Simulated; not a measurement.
# C₂H₄ClNO: how energies converge with the basis set

How large a basis does C₂H₄ClNO need? Two functionals are run in growing sets.

The runs use an electronic-structure code, Gaussian basis; one geometry, several basis sets.

The runs, in order: PBE0-D4/def2-SVP; ωB97M-V/def2-SVP; PBE0-D4/def2-QZVPP; ωB97M-V/def2-QZVPP; the functionals' def2-TZVPP values are taken from earlier runs.

### Step 1. Structure used throughout

An earlier PBE0-D4 in a triple-zeta def2 set relaxation fixed the geometry.

SMILES `C/N=C(/O)Cl`, 9 atoms, charge 0, spin multiplicity 1.

Atoms are counted from 1 here; the program's logs count them from 0.

Bond lengths: C1–N2 1.434 Å, C1–H6 1.093 Å, C1–H7 1.093 Å, C1–H8 1.094 Å, N2–C3 1.244 Å, C3–O4 1.335 Å, C3–Cl5 1.742 Å, O4–H9 0.968 Å. Angles: N2–C1–H6 109.2°, N2–C1–H7 109.1°, N2–C1–H8 113.5°, H6–C1–H7 107.1°, H6–C1–H8 108.8°, H7–C1–H8 108.9°, C1–N2–C3 123.7°, N2–C3–O4 123.6°, N2–C3–Cl5 127.1°, O4–C3–Cl5 109.2°, C3–O4–H9 105.7°.

Geometry (Å):

```
C     0.97547    0.46828    0.80749
N     0.30584   -0.48623   -0.02675
C    -0.77401   -0.26214   -0.60298
O    -1.39591   -1.15213   -1.37990
Cl   -1.71140    1.20559   -0.54680
H     1.97113    0.66356    0.40139
H     1.11299    0.03982    1.80332
H     0.43950    1.41782    0.90153
H    -0.83512   -1.94088   -1.37439
```

### Step 2. PBE0-D4 in def2-SVP

The input, in.yaml:

```yaml
crystal:
  periodic: [false, false, false]
  atoms:
    - {symbol: C, position_ang: [0.975474, 0.468281, 0.807486]}
    - {symbol: N, position_ang: [0.305845, -0.486233, -0.026752]}
    - {symbol: C, position_ang: [-0.774009, -0.262136, -0.602975]}
    - {symbol: O, position_ang: [-1.395914, -1.152126, -1.379899]}
    - {symbol: Cl, position_ang: [-1.711399, 1.205589, -0.546797]}
    - {symbol: H, position_ang: [1.971134, 0.663563, 0.401387]}
    - {symbol: H, position_ang: [1.112986, 0.039822, 1.803315]}
    - {symbol: H, position_ang: [0.439503, 1.417822, 0.901528]}
    - {symbol: H, position_ang: [-0.835119, -1.940882, -1.374394]}
basis:
  gaussian: {orbitals: def2-SVP}
hamiltonian: {xc: pbe0, dispersion: d4}
output: {orbitals: {seedname: orbitals}}
```

On the command line:

```bash
> dft run in.yaml --threads 2 --pin off --events-out ev --progress --plain --max-ram 4352MiB
```

Further steps of the session: ωB97M-V in def2-SVP; PBE0-D4 in def2-QZVPP; ωB97M-V in def2-QZVPP.

**Question.** What will the summary of the whole plan be? Wanted: PBE0-D4: double and triple zeta above quadruple; ωB97M-V: double and triple zeta above quadruple.

As calculated:

| quantity | value |
| --- | --- |
| PBE0-D4: double and triple zeta above quadruple | 11.53, 0.68 eV |
| ωB97M-V: double and triple zeta above quadruple | 11.67, 0.65 eV |

What this shows: For PBE0-D4 the step from double to triple zeta gains 10.85 eV and the next only 0.68 eV. These are total energies; as a rule much of such shifts cancels in differences, which this series doesn't test. The LUMO of ωB97M-V is positive and keeps falling with the basis (2.99 to 1.73 eV): an unbound level that the basis holds in place.

Wall time of the runs with 9 atoms in the input: PBE0-D4/def2-SVP single point, 1.5 s; PBE0-D4/def2-TZVPP single point, 4.3 s; wB97M-V/def2-SVP single point, 5.5 s; PBE0-D4/def2-QZVPP single point, 11 s; wB97M-V/def2-TZVPP single point, 16 s; wB97M-V/def2-QZVPP single point, 25 s. They ran on 2 threads of Arm Neoverse V2. The times give a sense of scale, and aren't a controlled comparison. The hosts were shared, so the times are rough. The program was a development build.
